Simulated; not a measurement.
Input file for the program: R-B3LYP/def2-TZVPPD on PH3 (SMILES P) with ghost functions, monomers drawn apart or pushed together. Files ending in .json are basis or fitting sets from the Basis Set Exchange.

Input:
```yaml
crystal:
  periodic: [false, false, false]
  atoms:
    - {symbol: P, position_ang: [-0.01630833, -0.55423551, 2.72649032]}
    - {symbol: H, position_ang: [0.93619488, -1.59129379, 2.77014785]}
    - {symbol: H, position_ang: [0.47336027, 0.21206195, 3.80238453]}
    - {symbol: H, position_ang: [-1.05921837, -1.21182035, 3.40802254]}
basis:
  gaussian:
    orbitals: def2-TZVPPD.json
    ghost_atoms:
      - {symbol: Ga, position_ang: [-0.46139918, 0.48939567, 0.71029416]}
      - {symbol: H, position_ang: [-1.53944779, 1.49701782, 1.26561849]}
      - {symbol: H, position_ang: [-0.95067189, -0.79867936, -0.05584908]}
      - {symbol: H, position_ang: [1.00394424, 1.01247660, 0.45527909]}
hamiltonian:
  xc: {name: B3LYP}
scf: {lower_state_search: off}
```

### Question
Predict the final total energy.

### Answer
-343.1764 hartree.
